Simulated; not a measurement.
Harmonic frequencies (cm⁻¹) at PBE0-D4/def2-TZVP from the program: 305, 832, 975, 1090, 1169, 1347, 1452, 1490, 1512, 1664, 2987, 3081, 3120, 3532, 3612.

Task: Which molecule is it?
A. CH₃OH
B. CH₃NH₂
C. `F[SiH](F)F`
D. `OC(F)(F)F`

Result: B.

Wall-clock times of runs on species here: PBE0-D4/def2-TZVP vibrational analysis (4 runs), 25 to 60 s each. They ran on 2 threads (processor not recorded). Development build of the program.
